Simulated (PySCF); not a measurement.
Here is a job for PySCF.
```python
from pyscf import gto, scf, dft

mol = gto.Mole()
mol.atom = '''
    O    -0.99670430   -0.48679131   -0.02050171
    C     0.16260915    0.52937802   -0.00703074
    O     1.22437017    0.11575511    0.11238354
    H    -0.70362568   -1.42889272   -0.05203392
    H    -0.30185128    1.51257374   -0.07705403
    H    -1.79150481   -0.29165963   -0.56378237
'''
mol.basis = 'def2-svp'
mol.charge = 1
mol.spin = 2
mol.verbose = 4
mol.build()

mf = dft.UKS(mol)
mf.xc = 'blyp'
mf.kernel()
```

What does this run give for the number of basis functions, total energy?


```
Property                         Result
-------------------------  ------------
number of basis functions            57
total energy               -189.6319 Eh
```

These values belong to the state on which the SCF converged, which isn't shown to be the lowest.
